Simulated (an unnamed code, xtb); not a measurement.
**Isomers of C3H2FO+ in order of energy**

5 gas-phase structures of C3H2FO+, found in a search over its isomers (lower ones may exist). Each was relaxed with GFN2-xTB:

A. `[CH2+]C(F)=C=O`, a singlet
B. `O[CH+]C#CF`, a singlet
C. a singlet given by its coordinates
D. a singlet given by its coordinates
E. `[CH+]=C=C(O)F`, a singlet

C (Å):

```xyz
7

C     0.8067    2.1585    0.8167
C     0.5104    0.8692    0.4915
C    -0.6689    0.2409    0.7527
F    -1.6436    0.8273    1.3500
O     1.0901    3.2102    1.0664
H     1.3040    0.3232   -0.0186
H    -0.8677   -0.7940    0.4763
```

Close contacts (Å): C1–C2 1.36, C1–O5 1.12, C2–C3 1.36, C3–F4 1.28, C2–H6 1.09, C3–H7 1.09.

D (Å):

```xyz
7

C     0.1752    0.2492    0.4328
C     1.2318    0.0150   -0.3563
C    -0.8179    0.4774    1.1365
F     1.2272    0.2891   -1.6072
O    -1.7105    0.6420    1.9531
H    -2.5717    1.0309    1.6844
H     2.1619   -0.4230    0.0139
```

Close contacts (Å): C1–C2 1.34, C1–C3 1.24, C2–F4 1.28, C3–O5 1.22, C2–H7 1.09, O5–H6 0.98.

Q: Estimate their order in r2SCAN-D4/def2-SVP energy at these geometries, lowest first.

A: Calculated order at r2SCAN-D4/def2-SVP: C (0.000), A (0.828), E (1.292), D (1.730), B (1.907) eV.

Energies above the lowest of each column, in eV; the last columns are at BLYP-D3(BJ)/def2-SVP geometries and were run for some of them only (a dash: not run or not comparable):

```csv
structure,GFN2-xTB,HF/STO-3G,r2SCAN-D4/def2-SVP,BLYP-D3(BJ)/def2-SVP,CCSD(T)/def2-SVP + ΔMP2/def2-TZVPP
C,0.000,0.000,0.000,0.000,0.000
A,0.835,0.753,0.828,0.758,0.636
E,0.827,1.287,1.292,–,–
D,0.846,1.921,1.730,–,–
B,0.993,1.762,1.907,–,–
```

Every level run on C puts it lowest or level with the lowest. Some further structures that were screened fall inside this span and aren't listed. Flexible structures stand in one conformer each, not always the lowest. Frequencies (BLYP-D3(BJ)/def2-SVP) were run for A, C alone. Large T1 diagnostics make some coupled-cluster values less sure. ΔMP2 is the change of the MP2 energy from the smaller to the larger basis.

Over these structures GFN2-xTB departs from r2SCAN-D4/def2-SVP by 0.364 eV on average once a common shift is removed. The r2SCAN-D4/def2-SVP energy: about 3 s on a shared host (unnamed code).

Hardware for the timed runs behind this: one thread of Intel Xeon at 2.5 GHz (Skylake/Cascade Lake). The machines were shared, and the unnamed code was a development build.
